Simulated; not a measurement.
C₆H₁₂, a cluster cut from cubic diamond. Total charge 0; singlet. Geometry PBE0-D4/def2-SVP, basis def2-TZVP.

| run | HOMO (eV) | LUMO (eV) |
| --- | --- | --- |
| A | -7.40 | 0.49 |
| B | -6.99 | 0.38 |
| C | -7.24 | 1.11 |
| D | -8.31 | 1.17 |
| E | -11.57 | 3.67 |

**Question.** The runs used B97M-V, HF, PBE, PBE0, r2SCAN. Estimate which is which.

**Answer.** A B97M-V (0 % exact exchange); B PBE (0 % exact exchange); C r2SCAN (0 % exact exchange); D PBE0 (25 % exact exchange); E HF (100 % exact exchange). Exact exchange lowers occupied and raises empty levels; among semilocal functionals meta-GGAs tend to open the gap a little, and such runs are hard to tell apart. The gap grows from 7.37 eV (PBE) to 15.24 eV (HF).

Time and hardware: 5 timed runs behind this (inputs of 18 atoms) took 2.1 to 15 s of wall time each (median 3.9 s), on 4 threads of Arm Neoverse V1. The hosts were shared with other jobs. The program was a development build.
